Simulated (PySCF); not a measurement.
## Gas-phase basicity (−ΔG): calculation against experiment

These are calculated values, ωB97X-D3(BJ)/def2-TZVP in PySCF (grid level 2) at geometries from PBE0-D3(BJ)/def2-SVP. Zero-point and thermal terms (298.15 K, 1 bar) come from unscaled PBE0-D3(BJ)/def2-SVP harmonic frequencies, with soft modes damped to free rotors in the entropy.

```
                             molecule  computed / kJ/mol  measured / kJ/mol  difference
                  F[Si](F)(F)F (F4Si)                473                477          -3
vinylidene fluoride, C=C(F)F (C2H2F2)                723                705          18
       ethylene glycol, OCCO (C2H6O2)                779                774           6
 ethenylcyclopropane, C=CC1CC1 (C5H8)                828                788          41
                     c1cnoc1 (C3H3NO)                829                817          12
                     ammonia, N (NH3)                829                819          10
                     c1cocn1 (C3H3NO)                857                844          13
```

Measured values: NIST Chemistry WebBook, evaluated or the median of agreeing entries. Evaluated proton affinities, basicities and acidities carry uncertainties of about 8 kJ/mol, some more. Mean signed difference 13.6 kJ/mol, mean absolute 14.6 kJ/mol, over these rows.

ethenylcyclopropane: the gap is larger than usual, and may come from another state, site, conformer or species, from the functional or basis, or from an outlying measurement.

What do calculation and experiment give for cyclohexyl methyl sulfide, `CSC1CCCCC1` (C7H14S)?

Computed 850 kJ/mol, measured 833 kJ/mol.

Differences come from unrounded values, so a last digit can differ from that of the printed terms.

Time and hardware: 8 timed runs behind this (inputs of 4 to 22 atoms) needed 6.3 s to 25 min of wall time each (median 4.4 min), on one thread of various AMD EPYC, Arm Neoverse and Intel Xeon processors. The hosts were shared, so the times are rough.
